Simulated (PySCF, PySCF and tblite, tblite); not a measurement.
# C3H4O2: conformers and averaged spectra

Which conformers does C3H4O2 (`C=COC=O`) populate, and what do their averaged NMR parameters look like?

Programs: PySCF 2.14.0 with density-fitted response routines of our own, and tblite 0.8.0. All values are computed, except where a source is named. Atoms count from 0 throughout.

## Step 1: The molecule as given

9 atoms, charge 0, multiplicity 1; geometry from: MMFF94s geometry.

Bonds of the start (Å): C0–C1 1.32, C0–H5 1.09, C0–H6 1.09, C1–H7 1.09, C1–O2 1.40, C3–H8 1.10, C3–O4 1.23, O2–C3 1.35.

## Step 2: GFN2-xTB relaxation, conformer 1

Job settings and geometry (Å):

```
{"job": {"xc": "GFN2-xTB", "basis": "xTB", "kind": "relax"}, "charge": 0, "multiplicity": 1}
C     -1.707200     0.435100    -0.035700
C     -0.529800    -0.156500     0.013700
O      0.669100     0.565900    -0.054800
C      1.812800    -0.152200     0.005400
O      1.936200    -1.370100     0.148100
H     -2.636200    -0.141000     0.027200
H     -1.797800     1.516700    -0.151400
H     -0.400700    -1.227100     0.140000
H      2.667200     0.535300    -0.061800
```

The run is started by

```sh
> OMP_NUM_THREADS=1 python ens_run.py task.json out
```

One launch serves the whole session.

The program printed:

```text
step      E/eV     max force
  0    -450.40143    3.008
  1    -450.43119    3.436
  2    -450.49101    0.366
  3    -450.49513    0.229
  4    -450.49823    0.202
  5    -450.49976    0.147
  6    -450.50129    0.103
  7    -450.50193    0.083
  8    -450.50222    0.076
  9    -450.50254    0.063
 10    -450.50280    0.047
 11    -450.50303    0.045
 12    -450.50321    0.048
 13    -450.50338    0.046
 14    -450.50356    0.046
 15    -450.50375    0.043
 16    -450.50390    0.046
 17    -450.50402    0.031
 18    -450.50402    0.031
 19    -450.50407    0.022
 20    -450.50413    0.018
 21    -450.50414    0.016
 22    -450.50417    0.021
 23    -450.50419    0.019
 24    -450.50421    0.019
 25    -450.50422    0.012
 26    -450.50423    0.010
 27    -450.50424    0.008
 28    -450.50424    0.008
 29    -450.50425    0.009
 30    -450.50425    0.009
 31    -450.50426    0.005
 32    -450.50426    0.005
 33    -450.50426    0.007
 34    -450.50426    0.009
 35    -450.50427    0.006
 36    -450.50427    0.003
```

Gain 0.103 eV; displacement 0.04 Å root mean square.

**GFN2-xTB relaxation, conformer 2**

Job settings and geometry (Å):

```
{"job": {"xc": "GFN2-xTB", "basis": "xTB", "kind": "relax"}, "charge": 0, "multiplicity": 1}
C     -1.356700     0.368900     0.103500
C     -0.623500    -0.531700    -0.541000
O      0.780700    -0.729400    -0.480900
C      1.623500     0.041900     0.254600
O      1.374400     0.974000     1.006200
H     -2.446100     0.388300    -0.040700
H     -0.951200     1.119200     0.771200
H     -1.036000    -1.272600    -1.196200
H      2.648500    -0.352600     0.098100
```

The program printed:

```text
step      E/eV     max force
  0    -450.35063    2.506
  1    -450.40268    2.645
  2    -450.44554    0.414
  3    -450.45127    0.240
  4    -450.45617    0.152
  5    -450.45822    0.162
  6    -450.46051    0.118
  7    -450.46119    0.059
  8    -450.46152    0.045
  9    -450.46171    0.053
 10    -450.46194    0.041
 11    -450.46216    0.053
 12    -450.46240    0.050
 13    -450.46264    0.048
 14    -450.46281    0.043
 15    -450.46290    0.029
 16    -450.46290    0.029
 17    -450.46293    0.026
 18    -450.46299    0.024
 19    -450.46301    0.031
 20    -450.46303    0.017
 21    -450.46305    0.018
 22    -450.46307    0.017
 23    -450.46308    0.012
 24    -450.46309    0.008
 25    -450.46310    0.008
 26    -450.46310    0.006
 27    -450.46310    0.006
 28    -450.46311    0.005
 29    -450.46311    0.006
 30    -450.46311    0.006
 31    -450.46311    0.004
 32    -450.46311    0.003
```

The energy fell by 0.112 eV, and the atoms moved 0.04 Å (root mean square).

## Step 3: DFT optimisation, start 1: PBE0-D3(BJ)/def2-SVP

Job settings and geometry (Å):

```
{"job": {"kind": "geom", "xc": "PBE0", "basis": "def2-SVP", "d3": "d3bj", "grid": 1, "maxiter": 40}, "charge": 0, "multiplicity": 1}
C     -1.692608     0.440185    -0.037647
C     -0.530758    -0.180930     0.024368
O      0.655823     0.521774    -0.055069
C      1.726139    -0.095182    -0.543464
O      1.742910    -0.991324    -1.332442
H     -2.611342    -0.111073     0.024679
H     -1.752034     1.507858    -0.152153
H     -0.413134    -1.250959     0.138904
H      2.623432     0.362018    -0.094688
```

The program printed:

```text
step      E/eV     max force
  0     -7255.81562   0.9856
  1     -7255.91939   0.7236
  2     -7255.93566   1.5971
  3     -7255.90201   1.8360
  4     -7255.95419   0.7021
  5     -7255.96289   0.1345
  6     -7255.97355   0.5226
  7     -7255.97904   1.0310
  8     -7255.98677   0.3165
  9     -7255.99209   0.1816
 10     -7255.99392   0.8527
 11     -7255.99822   0.0849
 12     -7255.99943   0.1264
 13     -7255.99984   0.2487
 14     -7256.00027   0.0278
 15     -7256.00031   0.0221
```

Wall time 34 s (1 thread of Arm Neoverse V2, shared host); peak memory 0.36 GiB.

Gain 0.185 eV; displacement 0.37 Å root mean square.

## Step 4: DFT optimisation, start 2: PBE0-D3(BJ)/def2-SVP

Job settings and geometry (Å):

```
{"job": {"kind": "geom", "xc": "PBE0", "basis": "def2-SVP", "d3": "d3bj", "grid": 1, "maxiter": 40}, "charge": 0, "multiplicity": 1}
C     -1.334816     0.373082     0.106373
C     -0.602208    -0.526187    -0.523422
O      0.766958    -0.707666    -0.473237
C      1.517856    -0.388908     0.571837
O      1.216127    -0.346243     1.726193
H     -2.399543     0.382523    -0.040596
H     -0.916792     1.107824     0.769191
H     -1.020589    -1.267177    -1.191442
H      2.528631    -0.154176     0.190734
```

The program printed:

```text
step      E/eV     max force
  0     -7255.70265   1.1517
  1     -7255.80224   0.8958
  2     -7255.82831   0.9716
  3     -7255.79655   1.4189
  4     -7255.84278   0.6992
  5     -7255.85236   0.1646
  6     -7255.86272   0.8872
  7     -7255.87309   0.5455
  8     -7255.88290   1.0130
  9     -7255.89041   0.3887
 10     -7255.89841   0.7256
 11     -7255.90015   0.1959
 12     -7255.90285   0.1440
 13     -7255.90412   0.4612
 14     -7255.90473   0.1596
 15     -7255.90559   0.1030
 16     -7255.90574   0.0562
 17     -7255.90584   0.0746
 18     -7255.90588   0.0163
```

It took 41 s on 1 thread of Arm Neoverse V2, shared host; peak memory 0.36 GiB.

Relaxing gained 0.203 eV and moved the atoms by 0.40 Å on average (rms).

## Step 5: Shieldings, conformer 1: PBE0/pcSseg-1

Job settings and geometry (Å):

```
{"job": {"xc": "PBE0", "basis": "pcSseg-1", "kind": "nmr", "pop": true}, "charge": 0, "multiplicity": 1}
C     -1.707410     0.462406     0.038845
C     -0.558760    -0.160848    -0.199978
O      0.621044     0.541570    -0.217250
C      1.762322    -0.128778    -0.452115
O      1.856852    -1.300936    -0.657686
H     -2.636636    -0.107901     0.050598
H     -1.742742     1.537690     0.224948
H     -0.451688    -1.231063    -0.392596
H      2.605446     0.590226    -0.422277
```

The program printed:

```text
coarse grid: 7912 points
cycle   1  E = -266.6332284512  dE =  8.366e-01  |g| = 8.479e-01  |ddm| = 2.638e+00
cycle   2  E = -266.2929316015  dE =  3.403e-01  |g| = 1.587e+00  |ddm| = 1.388e+00
cycle   3  E = -266.7573252864  dE = -4.644e-01  |g| = 2.566e-01  |ddm| = 1.029e+00
cycle   4  E = -266.7687474845  dE = -1.142e-02  |g| = 7.964e-02  |ddm| = 1.898e-01
cycle   5  E = -266.7697779047  dE = -1.030e-03  |g| = 1.476e-02  |ddm| = 4.206e-02
cycle   6  E = -266.7698226845  dE = -4.478e-05  |g| = 4.882e-03  |ddm| = 1.160e-02
cycle   7  E = -266.7698275110  dE = -4.827e-06  |g| = 1.944e-03  |ddm| = 4.220e-03
final grid: 77528 points
cycle   8  E = -266.8208511236  dE = -4.485e-06  |g| = 1.280e-02  |ddm| = 1.806e-02
cycle   9  E = -266.8208046892  dE =  4.643e-05  |g| = 2.037e-02  |ddm| = 1.758e-02
cycle  10  E = -266.8208802135  dE = -7.552e-05  |g| = 1.888e-03  |ddm| = 1.147e-02
cycle  11  E = -266.8208808652  dE = -6.517e-07  |g| = 3.558e-04  |ddm| = 1.109e-03
cycle  12  E = -266.8208808862  dE = -2.109e-08  |g| = 1.274e-04  |ddm| = 2.940e-04
cycle  13  E = -266.8208808895  dE = -3.273e-09  |g| = 4.126e-05  |ddm| = 1.050e-04
cycle  14  E = -266.8208808899  dE = -3.779e-10  |g| = 1.043e-05  |ddm| = 3.310e-05
converged SCF energy = -266.8208808899

GIAO shielding tensors (ppm)
atom      isotropic    diamagn.    paramagn.     s11        s22        s33       span
  0 C       80.975     254.817    -173.842    -23.395    102.034    164.286    187.682
  1 C       37.910     255.807    -217.898    -79.118     65.165    127.682    206.800
  2 O       67.817     399.649    -331.832   -107.377     99.610    211.218    318.595
  3 C       24.714     246.636    -221.921    -83.532     72.426     85.249    168.781
  4 O     -111.178     400.765    -511.943   -396.839   -245.208    308.513    705.351
  5 H       26.389      29.113      -2.724     24.795     25.198     29.173      4.378
  6 H       26.036      30.112      -4.075     23.698     24.645     29.766      6.068
  7 H       23.455      31.979      -8.524     20.285     22.188     27.890      7.605
  8 H       23.544      26.459      -2.915     19.212     23.824     27.595      8.383
```

It took 5.7 s on 1 thread of Arm Neoverse V2, shared host; peak memory 0.49 GiB.

In short: HOMO -7.59 eV, LUMO -0.68 eV; dipole 1.58 D.

## Step 6: Single-point energy, conformer 1: PBE0/def2-TZVP

Changed since step 5:

```diff
@@ -1,2 +1,2 @@
-{"job": {"xc": "PBE0", "basis": "pcSseg-1", "kind": "nmr", "pop": true}, "charge": 0, "multiplicity": 1}
+{"job": {"xc": "PBE0", "basis": "def2-TZVP", "kind": "sp"}, "charge": 0, "multiplicity": 1}
 C     -1.707410     0.462406     0.038845
```

The program printed:

```text
coarse grid: 7912 points
cycle   1  E = -266.8185432829  dE =  8.330e-01  |g| = 8.640e-01  |ddm| = 2.303e+00
cycle   2  E = -266.4613009440  dE =  3.572e-01  |g| = 1.631e+00  |ddm| = 1.521e+00
cycle   3  E = -266.9454973941  dE = -4.842e-01  |g| = 2.619e-01  |ddm| = 1.151e+00
cycle   4  E = -266.9572440318  dE = -1.175e-02  |g| = 8.582e-02  |ddm| = 1.861e-01
cycle   5  E = -266.9584268106  dE = -1.183e-03  |g| = 1.702e-02  |ddm| = 4.738e-02
cycle   6  E = -266.9584850343  dE = -5.822e-05  |g| = 5.428e-03  |ddm| = 1.188e-02
cycle   7  E = -266.9584909352  dE = -5.901e-06  |g| = 2.140e-03  |ddm| = 3.987e-03
final grid: 77528 points
cycle   8  E = -266.9528195984  dE = -2.699e-05  |g| = 1.235e-02  |ddm| = 5.323e-02
cycle   9  E = -266.9527744220  dE =  4.518e-05  |g| = 1.986e-02  |ddm| = 1.634e-02
cycle  10  E = -266.9528460972  dE = -7.168e-05  |g| = 1.891e-03  |ddm| = 1.095e-02
cycle  11  E = -266.9528467223  dE = -6.251e-07  |g| = 4.925e-04  |ddm| = 1.155e-03
cycle  12  E = -266.9528467574  dE = -3.504e-08  |g| = 1.960e-04  |ddm| = 3.579e-04
cycle  13  E = -266.9528467657  dE = -8.309e-09  |g| = 4.529e-05  |ddm| = 1.462e-04
cycle  14  E = -266.9528467661  dE = -4.328e-10  |g| = 1.302e-05  |ddm| = 3.276e-05
converged SCF energy = -266.9528467661
```

Wall time 5.2 s (1 thread of Arm Neoverse V2, shared host); peak memory 0.7 GiB.

This run: HOMO -7.58 eV, LUMO -0.75 eV; dipole 1.63 D.

## Step 7: Shieldings, conformer 2: PBE0/pcSseg-1

Job settings and geometry (Å):

```
{"job": {"xc": "PBE0", "basis": "pcSseg-1", "kind": "nmr", "pop": false}, "charge": 0, "multiplicity": 1}
C     -1.358624     0.251609     0.219094
C     -0.589109    -0.508812    -0.557441
O      0.751747    -0.786323    -0.442097
C      1.540541    -0.300911     0.527998
O      1.222340     0.427434     1.418337
H     -2.411923     0.339176    -0.054305
H     -0.988301     0.777588     1.096381
H     -0.975527    -1.030749    -1.435778
H      2.564480    -0.695939     0.363442
```

The program printed:

```text
coarse grid: 7912 points
cycle   1  E = -266.6303940036  dE =  8.364e-01  |g| = 8.406e-01  |ddm| = 2.617e+00
cycle   2  E = -266.2748740247  dE =  3.555e-01  |g| = 1.601e+00  |ddm| = 1.395e+00
cycle   3  E = -266.7533667737  dE = -4.785e-01  |g| = 2.603e-01  |ddm| = 1.056e+00
cycle   4  E = -266.7649696968  dE = -1.160e-02  |g| = 8.020e-02  |ddm| = 1.968e-01
cycle   5  E = -266.7659786961  dE = -1.009e-03  |g| = 1.906e-02  |ddm| = 4.469e-02
cycle   6  E = -266.7660461888  dE = -6.749e-05  |g| = 7.774e-03  |ddm| = 1.548e-02
cycle   7  E = -266.7660607347  dE = -1.455e-05  |g| = 2.033e-03  |ddm| = 6.705e-03
cycle   8  E = -266.7660616239  dE = -8.892e-07  |g| = 4.686e-04  |ddm| = 1.530e-03
final grid: 77528 points
cycle   9  E = -266.8169522403  dE = -7.527e-06  |g| = 1.188e-02  |ddm| = 1.614e-02
cycle  10  E = -266.8169179978  dE =  3.424e-05  |g| = 1.835e-02  |ddm| = 1.518e-02
cycle  11  E = -266.8169766446  dE = -5.865e-05  |g| = 1.910e-03  |ddm| = 9.693e-03
cycle  12  E = -266.8169772996  dE = -6.549e-07  |g| = 3.607e-04  |ddm| = 1.154e-03
cycle  13  E = -266.8169773213  dE = -2.169e-08  |g| = 1.276e-04  |ddm| = 3.067e-04
cycle  14  E = -266.8169773246  dE = -3.297e-09  |g| = 4.195e-05  |ddm| = 1.045e-04
cycle  15  E = -266.8169773250  dE = -4.138e-10  |g| = 9.859e-06  |ddm| = 3.381e-05
converged SCF energy = -266.8169773250

GIAO shielding tensors (ppm)
atom      isotropic    diamagn.    paramagn.     s11        s22        s33       span
  0 C       73.219     257.892    -184.673    -35.547     93.590    161.615    197.162
  1 C       33.680     251.757    -218.078    -74.294     74.635    100.698    174.992
  2 O       81.295     399.535    -318.241   -116.955    115.619    245.220    362.176
  3 C       22.328     247.669    -225.341    -84.510     68.695     82.801    167.311
  4 O     -137.180     402.147    -539.327   -444.743   -243.128    276.331    721.073
  5 H       26.230      29.519      -3.289     24.555     25.592     28.543      3.988
  6 H       24.582      31.552      -6.970     20.977     24.043     28.727      7.750
  7 H       24.951      29.888      -4.937     21.597     25.481     27.775      6.178
  8 H       23.353      26.383      -3.030     18.820     23.551     27.689      8.868
```

It took 4.8 s on 1 thread of Arm Neoverse V2, shared host; peak memory 0.51 GiB.

This run: HOMO -7.62 eV, LUMO -0.68 eV; dipole 1.71 D.

## Step 8: Single-point energy, conformer 2: PBE0/def2-TZVP

Changed since step 7:

```diff
@@ -1,2 +1,2 @@
-{"job": {"xc": "PBE0", "basis": "pcSseg-1", "kind": "nmr", "pop": false}, "charge": 0, "multiplicity": 1}
+{"job": {"xc": "PBE0", "basis": "def2-TZVP", "kind": "sp"}, "charge": 0, "multiplicity": 1}
 C     -1.358624     0.251609     0.219094
```

The program printed:

```text
coarse grid: 7912 points
cycle   1  E = -266.8142300348  dE =  8.341e-01  |g| = 8.587e-01  |ddm| = 2.284e+00
cycle   2  E = -266.4405970415  dE =  3.736e-01  |g| = 1.646e+00  |ddm| = 1.535e+00
cycle   3  E = -266.9403328322  dE = -4.997e-01  |g| = 2.670e-01  |ddm| = 1.183e+00
cycle   4  E = -266.9523831031  dE = -1.205e-02  |g| = 8.652e-02  |ddm| = 1.936e-01
cycle   5  E = -266.9535371788  dE = -1.154e-03  |g| = 2.153e-02  |ddm| = 4.659e-02
cycle   6  E = -266.9536229601  dE = -8.578e-05  |g| = 8.371e-03  |ddm| = 1.530e-02
cycle   7  E = -266.9536395536  dE = -1.659e-05  |g| = 2.116e-03  |ddm| = 6.118e-03
cycle   8  E = -266.9536405037  dE = -9.501e-07  |g| = 5.580e-04  |ddm| = 1.656e-03
final grid: 77528 points
cycle   9  E = -266.9480032621  dE = -2.991e-05  |g| = 1.118e-02  |ddm| = 3.891e-02
cycle  10  E = -266.9479731428  dE =  3.012e-05  |g| = 1.723e-02  |ddm| = 1.330e-02
cycle  11  E = -266.9480242423  dE = -5.110e-05  |g| = 1.937e-03  |ddm| = 8.861e-03
cycle  12  E = -266.9480248859  dE = -6.436e-07  |g| = 4.922e-04  |ddm| = 1.180e-03
cycle  13  E = -266.9480249211  dE = -3.517e-08  |g| = 1.919e-04  |ddm| = 3.737e-04
cycle  14  E = -266.9480249290  dE = -7.912e-09  |g| = 4.673e-05  |ddm| = 1.382e-04
cycle  15  E = -266.9480249295  dE = -4.808e-10  |g| = 1.307e-05  |ddm| = 3.287e-05
converged SCF energy = -266.9480249295
```

Run time: 5.6 s. Hardware: 1 thread of Arm Neoverse V2, shared host; peak memory 0.72 GiB.

In short: HOMO -7.60 eV, LUMO -0.72 eV; dipole 1.75 D.

## Step 9: Boltzmann average: properties at PBE0/pcSseg-1

Job settings and geometry (Å):

```
{"job": {"study": "conf", "smiles": "C=COC=O", "search": {"seed": 3474, "n_embed": 90, "ff_keep": 18, "window": 4.0, "nmax": 5, "temps": [150, 200, 250, 298.15, 400], "t_ref": 298.15, "order": 0.0005, "geom": true}, "level": {"nmr": {"xc": "PBE0", "basis": "pcSseg-1"}, "sp": {"xc": "PBE0", "basis": "def2-TZVP"}}, "kind": "conf"}, "charge": 0, "multiplicity": 1}
C     -1.707410     0.462406     0.038845
C     -0.558760    -0.160848    -0.199978
O      0.621044     0.541570    -0.217250
C      1.762322    -0.128778    -0.452115
O      1.856852    -1.300936    -0.657686
H     -2.636636    -0.107901     0.050598
H     -1.742742     1.537690     0.224948
H     -0.451688    -1.231063    -0.392596
H      2.605446     0.590226    -0.422277
```

The program printed:

```text
conformer  sym    E(xTB)   E(DFT)   G(298.15 K)  weight  dipole/D
    1     Cs      0.000    0.000    0.000   0.9917    1.629
    2     Cs      1.008    2.837    2.836   0.0083    1.752

mean shielding (ppm) by class
class atoms           150 K      200 K      250 K   298.15 K      400 K
  0 C  0             80.974     80.968     80.949     80.911     80.769
  1 C  1             37.909     37.906     37.895     37.875     37.797
  2 O  2             67.818     67.828     67.862     67.928     68.175
  3 C  3             24.714     24.712     24.706     24.694     24.651
  4 O  4            -111.18   -111.199   -111.265   -111.393   -111.869
  5 H  5             26.389     26.388     26.388     26.387     26.384
  6 H  6             26.036     26.035     26.031     26.024     25.998
  7 H  7             23.455     23.456      23.46     23.467     23.494
  8 H  8             23.544     23.544     23.543     23.542     23.539
```

The search (ETKDG and KDG, MMFF94s, GFN2-xTB) embedded 90 structures, kept 2 distinct ones after the force field and 2 after xTB; 2 were carried on (window 4.0 kcal/mol at the search's own energies). Energies: PBE0/def2-TZVP with D3(BJ).

The conformers at 298 K:

| no. | group | mirror pair | ΔE xTB | ΔE DFT | ΔG | weight (%) | μ (D) | C0–C1–O2–C3 (°) | C1–O2–C3–O4 (°) | A, B, C (GHz) |
| --- | --- | --- | --- | --- | --- | --- | --- | --- | --- | --- |
| 1 | Cs | no | 0.00 | 0.00 | 0.00 | 99.2 | 1.63 | 180 | 0 | 20.95, 3.18, 2.76 |
| 2 | Cs | no | 1.01 | 2.84 | 2.84 | 0.8 | 1.75 | 0 | 0 | 10.69, 4.77, 3.30 |

Energies in kcal/mol. ΔG holds xTB vibrations and rotation, symmetry numbers and mirror pairs.

Weights (%) by temperature:

| no. | 150 K | 200 K | 250 K | 298 K | 400 K |
| --- | --- | --- | --- | --- | --- |
| 1 | 100.0 | 99.9 | 99.7 | 99.2 | 97.3 |
| 2 | 0.0 | 0.1 | 0.3 | 0.8 | 2.7 |

How the weights hang on the way they are made:

| scheme | 1 | 2 | mean μ (D) |
| --- | --- | --- | --- |
| DFT free energy | 99 | 1 | 1.63 |
| DFT energy, symmetry counted | 99 | 1 | 1.63 |
| DFT energy alone | 99 | 1 | 1.63 |
| xTB energy, symmetry counted | 85 | 15 | 1.65 |
| xTB free energy | 85 | 15 | 1.65 |
| lowest conformer only | 100 | 0 | 1.63 |
| equal weights | 50 | 50 | 1.69 |

Shifts against references run at the same level (¹⁷O H2O 334.6, ¹³C TMS 184.4, ¹H TMS 31.27 ppm of shielding), by class of atoms, at 298 K:

| atoms | environment | no. 1 | no. 2 | average |
| --- | --- | --- | --- | --- |
| C3 | ester carbonyl carbon | 159.7 | 162.1 | 159.7 |
| C1 | alkene carbon bearing oxygen | 146.5 | 150.7 | 146.5 |
| C0 | β carbon of an enol-ether or enamine type C=C | 103.4 | 111.2 | 103.5 |
| H7 | hydrogen on an alkene carbon bearing oxygen | 7.81 | 6.32 | 7.80 |
| H8 | hydrogen on an ester carbonyl carbon | 7.72 | 7.91 | 7.72 |
| H6 | hydrogen on a β carbon of an enol-ether or enamine type C=C | 5.23 | 6.68 | 5.24 |
| H5 | hydrogen on a β carbon of an enol-ether or enamine type C=C | 4.88 | 5.04 | 4.88 |
| O4 | ester carbonyl oxygen | 445.7 | 471.7 | 446.0 |
| O2 | ester alkoxy oxygen | 266.7 | 253.3 | 266.6 |

Effective distances for nuclear Overhauser effects, ⟨r⁻⁶⟩^(−1/6) over all pairs of two classes (Å): H5···H6 1.88; H5···H7 2.50; H6···H7 3.12; H7···H8 3.56; H6···H8 4.49.

## Step 10: Shieldings, conformer 1: PBE0/pcSseg-1

Job settings and geometry (Å):

```
{"job": {"xc": "PBE0", "basis": "pcSseg-1", "kind": "nmr", "pop": false}, "charge": 0, "multiplicity": 1}
C     -1.707410     0.462406     0.038845
C     -0.558760    -0.160848    -0.199978
O      0.621044     0.541570    -0.217250
C      1.762322    -0.128778    -0.452115
O      1.856852    -1.300936    -0.657686
H     -2.636636    -0.107901     0.050598
H     -1.742742     1.537690     0.224948
H     -0.451688    -1.231063    -0.392596
H      2.605446     0.590226    -0.422277
```

The program printed:

```text
coarse grid: 7912 points
cycle   1  E = -266.6332284512  dE =  8.366e-01  |g| = 8.479e-01  |ddm| = 2.638e+00
cycle   2  E = -266.2929316015  dE =  3.403e-01  |g| = 1.587e+00  |ddm| = 1.388e+00
cycle   3  E = -266.7573252864  dE = -4.644e-01  |g| = 2.566e-01  |ddm| = 1.029e+00
cycle   4  E = -266.7687474845  dE = -1.142e-02  |g| = 7.964e-02  |ddm| = 1.898e-01
cycle   5  E = -266.7697779047  dE = -1.030e-03  |g| = 1.476e-02  |ddm| = 4.206e-02
cycle   6  E = -266.7698226845  dE = -4.478e-05  |g| = 4.882e-03  |ddm| = 1.160e-02
cycle   7  E = -266.7698275110  dE = -4.827e-06  |g| = 1.944e-03  |ddm| = 4.220e-03
final grid: 77528 points
cycle   8  E = -266.8208511236  dE = -4.485e-06  |g| = 1.280e-02  |ddm| = 1.806e-02
cycle   9  E = -266.8208046892  dE =  4.643e-05  |g| = 2.037e-02  |ddm| = 1.758e-02
cycle  10  E = -266.8208802135  dE = -7.552e-05  |g| = 1.888e-03  |ddm| = 1.147e-02
cycle  11  E = -266.8208808652  dE = -6.517e-07  |g| = 3.558e-04  |ddm| = 1.109e-03
cycle  12  E = -266.8208808862  dE = -2.109e-08  |g| = 1.274e-04  |ddm| = 2.940e-04
cycle  13  E = -266.8208808895  dE = -3.273e-09  |g| = 4.126e-05  |ddm| = 1.050e-04
cycle  14  E = -266.8208808899  dE = -3.779e-10  |g| = 1.043e-05  |ddm| = 3.310e-05
converged SCF energy = -266.8208808899

GIAO shielding tensors (ppm)
atom      isotropic    diamagn.    paramagn.     s11        s22        s33       span
  0 C       80.975     254.817    -173.842    -23.395    102.034    164.286    187.682
  1 C       37.910     255.807    -217.898    -79.118     65.165    127.682    206.800
  2 O       67.817     399.649    -331.832   -107.377     99.610    211.218    318.595
  3 C       24.714     246.636    -221.921    -83.532     72.426     85.249    168.781
  4 O     -111.178     400.765    -511.943   -396.839   -245.208    308.513    705.351
  5 H       26.389      29.113      -2.724     24.795     25.198     29.173      4.378
  6 H       26.036      30.112      -4.075     23.698     24.645     29.766      6.068
  7 H       23.455      31.979      -8.524     20.285     22.188     27.890      7.605
  8 H       23.544      26.459      -2.915     19.212     23.824     27.595      8.383
```

Run time: 4.7 s. Hardware: 1 thread of Arm Neoverse V2, shared host; peak memory 0.49 GiB.

In short: HOMO -7.59 eV, LUMO -0.68 eV; dipole 1.58 D.

(Part 1 of 3 ends here.)
